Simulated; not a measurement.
System: hcp Tc. Method: r²SCAN (plane waves, PAW).

Settings: plane-wave cutoff 600 eV, 18×18×12 k mesh (along the axes of the cell as run), Fermi–Dirac smearing 0.1 eV, finite displacements, no spin polarisation, scalar-relativistic PAW data made under PBE.

The cell has the measured lattice parameters. Conventional cell: a = 2.7412 Å, b = 2.7412 Å, c = 4.3990 Å, α = 90.00°, β = 90.00°, γ = 120.00°.

```yaml
crystal:
  lattice:
    - [2.74120, 0.00000, 0.00000]
    - [-1.37060, 2.37395, 0.00000]
    - [0.00000, 0.00000, 4.39900]
  atoms:
    - { symbol: Tc, position: [0.66667, 0.33333, 0.75000] }
    - { symbol: Tc, position: [0.33333, 0.66667, 0.25000] }
```

Harmonic phonon frequencies (cm⁻¹; i marks an imaginary mode):

| q point | frequencies |
|---|---|
| Γ | 63i 0 0 0 134 134 |
| M | 110 127 141 196 225 233 |
| A | 96 96 96 96 203 203 |
| L | 109 109 136 136 208 208 |

One optical mode at Γ is imaginary in this fixed cell, at this one k mesh and smearing, to which soft modes of metals can be sensitive. Real technetium is stable as hcp, so the instability belongs to the calculation and not to the material.

Note: the run finds an imaginary mode (63i cm⁻¹), so the structure is a saddle point with these settings; the cell isn't this level's own, so it is under some stress, which shifts stiffness and frequencies.
